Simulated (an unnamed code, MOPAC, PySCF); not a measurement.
Potential energy curve for NH, singlet (an excited spin state: the ground state is a triplet). Each curve is given relative to its own lowest point between 0.85 and 1.22 Å, where full CI is lowest.

```
R / Å      A      B      C
-----  -----  -----  -----
0.73    97.3   47.1   87.9
0.80    49.9   22.6   43.6
0.85    28.5   11.3   24.0
0.89    16.9    5.3   13.5
0.93     8.9    1.7    6.5
0.97     3.9    0.1    2.3
0.99     2.2    0.0    1.1
1.03     0.3    0.8    0.0
1.07     0.0    2.9    0.4
1.11     0.9    6.1    2.0
1.14     2.1    9.0    3.7
1.22     7.4   18.3   10.3
1.29    13.4   27.8   17.4
1.39    23.2   42.4   28.6
1.50    34.5   58.8   41.5
1.62    46.6   76.5   55.1
1.82    65.3  104.1   76.1
1.99    79.4  124.7   91.6
2.26    97.9  150.5  112.0
2.55   113.0  170.1  128.5
2.97   128.0  188.7  145.2
3.45   138.1  201.1  156.8
```

Energies in kcal/mol.

Match the curves with the methods AM1, restricted, heats of formation in MOPAC 23.2.5; restricted LDA (SVWN5)/6-31G*, spherical d (PySCF 2.14.0); restricted PBE0/cc-pVTZ run with the unnamed code.

A is RKS-LDA (SVWN5)/6-31G*; B is AM1; C is RKS-PBE0.

The restricted form behind RKS-LDA (SVWN5)/6-31G*, RKS-PBE0, AM1 keeps the bonding electrons paired and can't separate into open-shell fragments.
